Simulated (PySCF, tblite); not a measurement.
# C6H8: deprotonation, part 2 of 3

tblite 0.8.0 and PySCF 2.14.0. Atoms count from 0. The steps go on from the part before.

## 11. Relaxing the molecule with GFN2-xTB

This step treats C₆H₇−, `[C-]#CC1CCC1`.

The job: settings as JSON, then the geometry in Å.

```
{"job": {"kind": "relax", "xc": "GFN2-xTB", "basis": "xTB"}, "charge": -1, "multiplicity": 1}
C      2.856500    -0.342300    -0.132900
C      1.672600    -0.174900    -0.419200
C      0.296500    -0.009100    -0.659600
C     -0.682900    -0.996900    -0.013600
C     -1.531700     0.154400     0.537800
C     -0.432700     1.136400     0.102900
H      0.118200     0.076200    -1.752200
H     -0.184500    -1.565100     0.807700
H     -1.169100    -1.712700    -0.668200
H     -2.458800     0.293800    -0.031800
H     -1.773000     0.131300     1.581100
H     -0.741500     1.984800    -0.487300
H      0.161700     1.493600     0.968700
```

The log of the run:

```text
step      E/eV     max force
  0    -447.06266    1.899
  1    -447.13009    2.232
  2    -447.14309    1.658
  3    -447.16784    0.587
  4    -447.17725    0.314
  5    -447.18346    0.249
  6    -447.18544    0.130
  7    -447.18650    0.079
  8    -447.18712    0.074
  9    -447.18750    0.050
 10    -447.18779    0.042
 11    -447.18809    0.059
 12    -447.18840    0.071
 13    -447.18868    0.068
 14    -447.18894    0.045
 15    -447.18917    0.036
 16    -447.18937    0.039
 17    -447.18952    0.042
 18    -447.18964    0.028
 19    -447.18974    0.030
 20    -447.18984    0.034
 21    -447.18992    0.030
 22    -447.18997    0.018
 23    -447.18999    0.013
 24    -447.19001    0.012
 25    -447.19004    0.016
 26    -447.19007    0.020
 27    -447.19010    0.018
 28    -447.19013    0.013
 29    -447.19015    0.012
 30    -447.19017    0.014
 31    -447.19019    0.016
 32    -447.19022    0.018
 33    -447.19026    0.019
 34    -447.19033    0.027
 35    -447.19046    0.044
 36    -447.19067    0.060
 37    -447.19092    0.055
 38    -447.19111    0.031
 39    -447.19120    0.023
 40    -447.19125    0.020
 41    -447.19131    0.024
 42    -447.19136    0.018
 43    -447.19139    0.015
 44    -447.19141    0.013
 45    -447.19143    0.015
 46    -447.19145    0.016
 47    -447.19146    0.010
```

Along the way: (not every step is listed)

| step | energy from step 0 (eV) | largest force (eV/Å) |
| --- | --- | --- |
| 0 | 0.0000 | 1.8990 |
| 1 | -0.0674 | 2.2322 |
| 2 | -0.0804 | 1.6582 |
| 3 | -0.1052 | 0.5870 |
| 4 | -0.1146 | 0.3138 |
| 5 | -0.1208 | 0.2485 |
| 6 | -0.1228 | 0.1297 |
| 7 | -0.1238 | 0.0791 |
| 8 | -0.1245 | 0.0740 |
| 11 | -0.1254 | 0.0587 |
| 14 | -0.1263 | 0.0452 |
| 17 | -0.1269 | 0.0418 |
| 20 | -0.1272 | 0.0345 |
| 23 | -0.1273 | 0.0134 |
| 26 | -0.1274 | 0.0205 |
| 29 | -0.1275 | 0.0122 |
| 32 | -0.1276 | 0.0180 |
| 35 | -0.1278 | 0.0445 |
| 38 | -0.1284 | 0.0306 |
| 41 | -0.1286 | 0.0242 |
| 42 | -0.1287 | 0.0180 |
| 43 | -0.1287 | 0.0150 |
| 44 | -0.1288 | 0.0128 |
| 45 | -0.1288 | 0.0154 |
| 46 | -0.1288 | 0.0159 |
| 47 | -0.1288 | 0.0099 |

Distances of close pairs at the start and the end, largest changes first:

```
  bond  before (Å)  after (Å)  change (Å)
 C1–C2       1.407      1.467      +0.061
 C2–C3       1.534      1.564      +0.030
 C3–H7       1.116      1.091      -0.025
C4–H10       1.071      1.095      +0.024
C5–H12       1.109      1.091      -0.018
C5–H11       1.079      1.094      +0.016
 C3–H8       1.085      1.095      +0.010
 C2–C5       1.557      1.563      +0.006
```

The next job starts from the end point, and lists it.

## 12. Vibrational analysis with GFN2-xTB

The job: settings as JSON, then the geometry in Å.

```
{"job": {"kind": "ir", "xc": "GFN2-xTB", "basis": "xTB"}, "charge": -1, "multiplicity": 1}
C      2.950028    -0.324071    -0.244783
C      1.741083    -0.182437    -0.427738
C      0.301288    -0.005650    -0.648911
C     -0.682926    -1.015251     0.027823
C     -1.548729     0.158918     0.495413
C     -0.425437     1.135658     0.134318
H      0.054000     0.076379    -1.726483
H     -0.209075    -1.545628     0.855752
H     -1.173988    -1.746749    -0.621707
H     -2.438988     0.296079    -0.125707
H     -1.864357     0.144956     1.544320
H     -0.722247     2.022924    -0.433547
H      0.150762     1.454267     1.004850
```

The log of the run:

```text
mode    cm-1     km/mol
  1      93.8      3.39
  2     175.1      5.96
  3     238.3      4.42
  4     474.2      0.19
  5     477.1      0.72
  6     617.6      0.42
  7     782.3      4.01
  8     810.1      0.43
  9     868.1      3.62
 10     928.6     10.20
 11     988.8     23.58
 12    1000.5      8.68
 13    1035.0      2.29
 14    1065.5      0.85
 15    1072.7     12.82
 16    1184.1      3.57
 17    1196.6      0.89
 18    1225.8      5.03
 19    1231.8      5.00
 20    1232.6      5.66
 21    1264.4      3.86
 22    1273.1     43.02
 23    1484.6      7.93
 24    1484.8      7.50
 25    1506.9      3.30
 26    2053.2      0.45
 27    2709.3    206.02
 28    2892.9     50.70
 29    2907.5    180.74
 30    2912.9    153.44
 31    2940.3    192.70
 32    2968.4     73.69
 33    2972.6    108.02
ZPE 275.558  H(298)-E 293.453  G(298)-E 198.701 kJ/mol  S 317.80 J/(mol K)
```

Which atoms move in the most intense modes:

```csv
cm⁻¹,km/mol,atoms
1273,43.0,"H6 48 %, C2 22 %, H12 11 %, H7 11 %"
2709,206.0,H6 93 %
2893,50.7,"H10 58 %, H9 15 %"
2908,180.7,"H8 52 %, H11 37 %"
2913,153.4,"H11 38 %, H10 27 %, H8 23 %"
2940,192.7,H9 72 %
2968,73.7,"H7 46 %, H12 45 %"
2973,108.0,"H12 46 %, H7 44 %"
```

## 13. Single point (C6H7−, [C-]#CC1CCC1, multiplicity 1): M06-2X/ma-def2-TZVP

Geometry: GFN2-xTB.

Settings changed since step 12:

```diff
@@ -1,2 +1,2 @@
-{"job": {"kind": "ir", "xc": "GFN2-xTB", "basis": "xTB"}, "charge": -1, "multiplicity": 1}
+{"job": {"kind": "sp", "xc": "M06-2X", "basis": "ma-def2-TZVP", "grid": 3}, "charge": -1, "multiplicity": 1}
 C      2.950028    -0.324071    -0.244783
```

The log of the run:

```text
coarse grid: 48384 points
cycle   1  E = -232.6098845667  dE =  9.544e-01  |g| = 5.390e-01  |ddm| = 3.166e+00
cycle   2  E = -232.5755238070  dE =  3.436e-02  |g| = 6.402e-01  |ddm| = 9.774e+01
cycle   3  E = -232.7106764360  dE = -1.352e-01  |g| = 1.141e-01  |ddm| = 9.530e+01
cycle   4  E = -232.7128753234  dE = -2.199e-03  |g| = 7.781e-02  |ddm| = 1.572e+00
cycle   5  E = -232.7143734880  dE = -1.498e-03  |g| = 9.977e-03  |ddm| = 1.009e+00
cycle   6  E = -232.7143978751  dE = -2.439e-05  |g| = 4.502e-03  |ddm| = 2.631e-01
cycle   7  E = -232.7144034803  dE = -5.605e-06  |g| = 6.105e-04  |ddm| = 1.197e-01
final grid: 153368 points
cycle   8  E = -232.7154655484  dE = -9.294e-06  |g| = 1.181e-03  |ddm| = 8.003e-02
cycle   9  E = -232.7154656335  dE = -8.503e-08  |g| = 1.115e-03  |ddm| = 7.390e-03
cycle  10  E = -232.7154659196  dE = -2.862e-07  |g| = 3.505e-04  |ddm| = 2.109e-03
cycle  11  E = -232.7154659447  dE = -2.509e-08  |g| = 1.717e-04  |ddm| = 1.122e-03
cycle  12  E = -232.7154659523  dE = -7.522e-09  |g| = 2.672e-05  |ddm| = 6.105e-04
converged SCF energy = -232.7154659523
```

Run time: 53 s. Hardware: 1 thread of Arm Neoverse N1, shared host; peak memory 0.68 GiB.

## 14. Single point (C₆H₇−, [C-]#CC1CCC1, multiplicity 1): M06-2X/ma-def2-TZVP in dichloromethane

Geometry: GFN2-xTB.

Settings changed since step 13:

```diff
@@ -1,2 +1,2 @@
-{"job": {"kind": "sp", "xc": "M06-2X", "basis": "ma-def2-TZVP", "grid": 3}, "charge": -1, "multiplicity": 1}
+{"job": {"kind": "sp", "xc": "M06-2X", "basis": "ma-def2-TZVP", "grid": 3, "solvent": "dichloromethane"}, "charge": -1, "multiplicity": 1}
 C      2.950028    -0.324071    -0.244783
```

The log of the run:

```text
final grid: 153368 points
cycle   1  E = -232.8112568705  dE = -5.227e-03  |g| = 7.164e-02  |ddm| = 1.484e+00
cycle   2  E = -232.8105588946  dE =  6.980e-04  |g| = 9.282e-02  |ddm| = 3.257e-01
cycle   3  E = -232.8127749869  dE = -2.216e-03  |g| = 1.430e-02  |ddm| = 1.867e-01
cycle   4  E = -232.8128282761  dE = -5.329e-05  |g| = 4.066e-03  |ddm| = 4.503e-02
cycle   5  E = -232.8128376677  dE = -9.392e-06  |g| = 8.203e-04  |ddm| = 3.522e-02
cycle   6  E = -232.8128379106  dE = -2.429e-07  |g| = 3.150e-04  |ddm| = 4.895e-03
cycle   7  E = -232.8128379434  dE = -3.280e-08  |g| = 9.460e-05  |ddm| = 1.910e-03
cycle   8  E = -232.8128379472  dE = -3.761e-09  |g| = 1.962e-05  |ddm| = 9.162e-04
converged SCF energy = -232.8128379472
```

Run time: 57 s. Hardware: 1 thread of Arm Neoverse N1, shared host; peak memory 0.78 GiB.

## 15. Relaxing the molecule with GFN2-xTB

This step treats C₆H₇−, `C#C[C@H]1[CH-]CC1`.

The job: settings as JSON, then the geometry in Å.

```
{"job": {"kind": "relax", "xc": "GFN2-xTB", "basis": "xTB"}, "charge": -1, "multiplicity": 1}
C      2.856500    -0.342300    -0.132900
C      1.672600    -0.174900    -0.419200
C      0.296500    -0.009100    -0.659600
C     -0.682900    -0.996900    -0.013600
C     -1.531700     0.154400     0.537800
C     -0.432700     1.136400     0.102900
H      3.858900    -0.463500     0.075600
H      0.129300     0.079400    -1.736100
H     -1.169100    -1.712700    -0.668200
H     -2.458800     0.293800    -0.031800
H     -1.773000     0.131300     1.581100
H     -0.741500     1.984800    -0.487300
H      0.161700     1.493600     0.968700
```

The log of the run:

```text
step      E/eV     max force
  0    -446.46341    3.656
  1    -446.27194   11.177
  2    -446.68280    1.087
  3    -446.71567    0.730
  4    -446.73933    0.270
  5    -446.74270    0.162
  6    -446.74633    0.116
  7    -446.74782    0.098
  8    -446.74877    0.085
  9    -446.74942    0.082
 10    -446.75002    0.068
 11    -446.75039    0.041
 12    -446.75058    0.038
 13    -446.75073    0.048
 14    -446.75094    0.062
 15    -446.75124    0.071
 16    -446.75164    0.062
 17    -446.75203    0.046
 18    -446.75236    0.046
 19    -446.75266    0.057
 20    -446.75307    0.065
 21    -446.75372    0.078
 22    -446.75453    0.079
 23    -446.75536    0.082
 24    -446.75613    0.107
 25    -446.75689    0.103
 26    -446.75760    0.080
 27    -446.75816    0.059
 28    -446.75846    0.036
 29    -446.75862    0.039
 30    -446.75877    0.035
 31    -446.75893    0.037
 32    -446.75905    0.024
 33    -446.75912    0.018
 34    -446.75918    0.023
 35    -446.75928    0.042
 36    -446.75945    0.058
 37    -446.75967    0.056
 38    -446.75988    0.037
 39    -446.76004    0.038
 40    -446.76022    0.050
 41    -446.76046    0.061
 42    -446.76080    0.057
 43    -446.76116    0.043
 44    -446.76141    0.036
 45    -446.76157    0.034
 46    -446.76166    0.030
 47    -446.76172    0.018
 48    -446.76178    0.018
 49    -446.76182    0.018
 50    -446.76185    0.016
 51    -446.76187    0.010
 52    -446.76188    0.007
```

Relaxation path: (not every step is listed) (the energy doesn't fall at every step)

```
step  energy from step 0 (eV)  largest force (eV/Å)
   0                   0.0000                3.6561
   1                   0.1915               11.1767
   2                  -0.2194                1.0866
   3                  -0.2523                0.7302
   4                  -0.2759                0.2701
   5                  -0.2793                0.1623
   6                  -0.2829                0.1159
   7                  -0.2844                0.0982
   8                  -0.2854                0.0854
  11                  -0.2870                0.0414
  14                  -0.2875                0.0621
  17                  -0.2886                0.0457
  20                  -0.2897                0.0650
  23                  -0.2919                0.0820
  26                  -0.2942                0.0798
  29                  -0.2952                0.0391
  32                  -0.2956                0.0244
  35                  -0.2959                0.0423
  38                  -0.2965                0.0372
  41                  -0.2971                0.0614
  44                  -0.2980                0.0362
  47                  -0.2983                0.0176
  48                  -0.2984                0.0177
  49                  -0.2984                0.0176
  50                  -0.2984                0.0155
  51                  -0.2985                0.0103
  52                  -0.2985                0.0073
```

Distances of close pairs at the start and the end, largest changes first:

```csv
bond,before (Å),after (Å),change (Å)
C3–H8,1.085,1.127,+0.042
C2–C3,1.534,1.576,+0.042
C4–H10,1.071,1.104,+0.032
C1–C2,1.407,1.436,+0.030
C0–C1,1.229,1.202,-0.027
C5–H11,1.079,1.101,+0.022
C0–H6,1.031,1.052,+0.021
C2–H7,1.093,1.114,+0.021
```

The end geometry stands in the next job.

## 16. Harmonic vibrations with GFN2-xTB

The job: settings as JSON, then the geometry in Å.

```
{"job": {"kind": "ir", "xc": "GFN2-xTB", "basis": "xTB"}, "charge": -1, "multiplicity": 1}
C      2.882217    -0.275128    -0.237541
C      1.697148    -0.181331    -0.417577
C      0.280827    -0.046267    -0.615716
C     -0.662434    -1.046841     0.153833
C     -1.582467     0.159543     0.469662
C     -0.406937     1.085905     0.165897
H      3.912711    -0.392408    -0.060309
H      0.101596     0.068563    -1.709288
H     -1.153536    -1.746298    -0.581540
H     -2.436477     0.366212    -0.215222
H     -1.982534     0.223203     1.496180
H     -0.621031     2.008443    -0.395326
H      0.156729     1.350534     1.064433
```

The log of the run:

```text
mode    cm-1     km/mol
  1     109.5      1.54
  2     146.4      3.86
  3     220.9      4.33
  4     395.9     14.91
  5     448.8      2.82
  6     575.1      9.47
  7     597.2      6.74
  8     629.6     12.56
  9     780.2     18.90
 10     814.5      0.49
 11     885.0      3.88
 12     946.3     17.78
 13     976.3      1.86
 14     994.6      4.19
 15    1037.1      6.16
 16    1091.6      6.23
 17    1121.2      7.22
 18    1171.9      4.70
 19    1186.6      0.32
 20    1231.6     11.63
 21    1246.1      3.42
 22    1262.1     42.75
 23    1296.5     12.22
 24    1484.5     15.21
 25    1518.6     63.15
 26    2242.1    167.77
 27    2501.1    526.77
 28    2608.8    105.17
 29    2640.9    642.97
 30    2800.6    307.48
 31    2829.0    283.77
 32    2942.6    118.88
 33    3333.5     26.67
ZPE 263.577  H(298)-E 282.610  G(298)-E 186.048 kJ/mol  S 323.87 J/(mol K)
```

The strongest bands and the atoms that carry them (share of the mass-weighted mode):

```
cm⁻¹  km/mol                      atoms
1519    63.1          H9 43 %, H10 43 %
2242   167.8           C1 58 %, C0 32 %
2501   526.8                    H8 81 %
2609   105.2           H7 52 %, H9 39 %
2641   643.0  H9 42 %, H7 35 %, H8 11 %
2801   307.5                   H10 88 %
2829   283.8                   H11 90 %
2943   118.9                   H12 92 %
```

## 17. Single point (C6H7−, C#C[C@H]1[CH-]CC1, multiplicity 1): M06-2X/ma-def2-TZVP

Geometry: GFN2-xTB.

Settings changed since step 16:

```diff
@@ -1,2 +1,2 @@
-{"job": {"kind": "ir", "xc": "GFN2-xTB", "basis": "xTB"}, "charge": -1, "multiplicity": 1}
+{"job": {"kind": "sp", "xc": "M06-2X", "basis": "ma-def2-TZVP", "grid": 3}, "charge": -1, "multiplicity": 1}
 C      2.882217    -0.275128    -0.237541
```

The log of the run:

```text
coarse grid: 48384 points
cycle   1  E = -232.5664432039  dE =  1.044e+00  |g| = 5.592e-01  |ddm| = 3.995e+00
cycle   2  E = -231.6228638195  dE =  9.436e-01  |g| = 1.343e+00  |ddm| = 6.657e+03
cycle   3  E = -232.6244919812  dE = -1.002e+00  |g| = 3.605e-01  |ddm| = 6.657e+03
cycle   4  E = -232.6552532898  dE = -3.076e-02  |g| = 1.767e-01  |ddm| = 1.873e+00
cycle   5  E = -232.6632905346  dE = -8.037e-03  |g| = 9.633e-02  |ddm| = 3.431e+00
cycle   6  E = -232.6659781144  dE = -2.688e-03  |g| = 3.572e-02  |ddm| = 1.605e+00
cycle   7  E = -232.6663785840  dE = -4.005e-04  |g| = 3.499e-03  |ddm| = 1.385e+00
cycle   8  E = -232.6663826108  dE = -4.027e-06  |g| = 2.015e-03  |ddm| = 3.788e-01
final grid: 153368 points
cycle   9  E = -232.6673142207  dE = -1.107e-05  |g| = 3.281e-03  |ddm| = 3.004e-01
cycle  10  E = -232.6673131850  dE =  1.036e-06  |g| = 4.039e-03  |ddm| = 1.868e-01
cycle  11  E = -232.6673172677  dE = -4.083e-06  |g| = 4.872e-04  |ddm| = 7.164e-02
cycle  12  E = -232.6673173300  dE = -6.232e-08  |g| = 3.106e-04  |ddm| = 3.164e-02
cycle  13  E = -232.6673173657  dE = -3.572e-08  |g| = 7.696e-05  |ddm| = 2.640e-02
cycle  14  E = -232.6673173690  dE = -3.255e-09  |g| = 2.711e-05  |ddm| = 9.232e-03
converged SCF energy = -232.6673173690
```

It took 61 s on 1 thread of Arm Neoverse N1, shared host; peak memory 0.68 GiB.

## 18. Single point (C6H7 radical): M06-2X/ma-def2-TZVP

Geometry: GFN2-xTB, that of another charge or spin state.

Settings changed since step 17:

```diff
@@ -1,2 +1,2 @@
-{"job": {"kind": "sp", "xc": "M06-2X", "basis": "ma-def2-TZVP", "grid": 3}, "charge": -1, "multiplicity": 1}
+{"job": {"kind": "sp", "xc": "M06-2X", "basis": "ma-def2-TZVP", "grid": 3}, "charge": 0, "multiplicity": 2}
 C      2.882217    -0.275128    -0.237541
```

The log of the run:

```text
final grid: 153368 points
cycle   1  E = -232.5635935806  dE = -1.549e-03  |g| = 3.738e-01  |ddm| = 4.944e+00
cycle   2  E = -232.5349719802  dE =  2.862e-02  |g| = 4.375e-01  |ddm| = 1.524e+00
cycle   3  E = -232.6329907596  dE = -9.802e-02  |g| = 7.827e-02  |ddm| = 1.190e+00
cycle   4  E = -232.6358577893  dE = -2.867e-03  |g| = 1.792e-02  |ddm| = 1.469e-01
cycle   5  E = -232.6361009165  dE = -2.431e-04  |g| = 4.692e-03  |ddm| = 1.536e-01
cycle   6  E = -232.6361287020  dE = -2.779e-05  |g| = 2.451e-03  |ddm| = 4.361e-02
cycle   7  E = -232.6361353030  dE = -6.601e-06  |g| = 8.123e-04  |ddm| = 2.300e-02
cycle   8  E = -232.6361360314  dE = -7.283e-07  |g| = 2.796e-04  |ddm| = 5.367e-03
cycle   9  E = -232.6361361399  dE = -1.085e-07  |g| = 1.144e-04  |ddm| = 1.449e-03
cycle  10  E = -232.6361361662  dE = -2.637e-08  |g| = 4.960e-05  |ddm| = 8.525e-04
cycle  11  E = -232.6361361733  dE = -7.029e-09  |g| = 2.277e-05  |ddm| = 4.559e-04
converged SCF energy = -232.6361361733
```

It took 2.1 min on 1 thread of Arm Neoverse N1, shared host; peak memory 0.76 GiB.

## 19. Single point (C₆H₇−, C#C[C@H]1[CH-]CC1, multiplicity 1): M06-2X/ma-def2-TZVP in dichloromethane

Geometry: GFN2-xTB.

Settings changed since step 18:

```diff
@@ -1,2 +1,2 @@
-{"job": {"kind": "sp", "xc": "M06-2X", "basis": "ma-def2-TZVP", "grid": 3}, "charge": 0, "multiplicity": 2}
+{"job": {"kind": "sp", "xc": "M06-2X", "basis": "ma-def2-TZVP", "grid": 3, "solvent": "dichloromethane"}, "charge": -1, "multiplicity": 1}
 C      2.882217    -0.275128    -0.237541
```

The log of the run:

```text
final grid: 153368 points
cycle   1  E = -232.7526686140  dE = -4.056e-03  |g| = 6.237e-02  |ddm| = 8.520e+00
cycle   2  E = -232.7521076480  dE =  5.610e-04  |g| = 8.640e-02  |ddm| = 7.634e-01
cycle   3  E = -232.7539842430  dE = -1.877e-03  |g| = 8.919e-03  |ddm| = 2.906e-01
cycle   4  E = -232.7540146678  dE = -3.042e-05  |g| = 4.731e-03  |ddm| = 1.423e-01
cycle   5  E = -232.7540268800  dE = -1.221e-05  |g| = 2.011e-03  |ddm| = 1.076e-01
cycle   6  E = -232.7540284635  dE = -1.584e-06  |g| = 4.584e-04  |ddm| = 3.493e-02
cycle   7  E = -232.7540286119  dE = -1.484e-07  |g| = 1.885e-04  |ddm| = 1.494e-02
cycle   8  E = -232.7540286338  dE = -2.195e-08  |g| = 6.192e-05  |ddm| = 5.240e-03
cycle   9  E = -232.7540286355  dE = -1.679e-09  |g| = 1.453e-05  |ddm| = 7.836e-04
converged SCF energy = -232.7540286355
```

Run time: 61 s. Hardware: 1 thread of Arm Neoverse N1, shared host; peak memory 0.78 GiB.

[end of part 2 of 3]
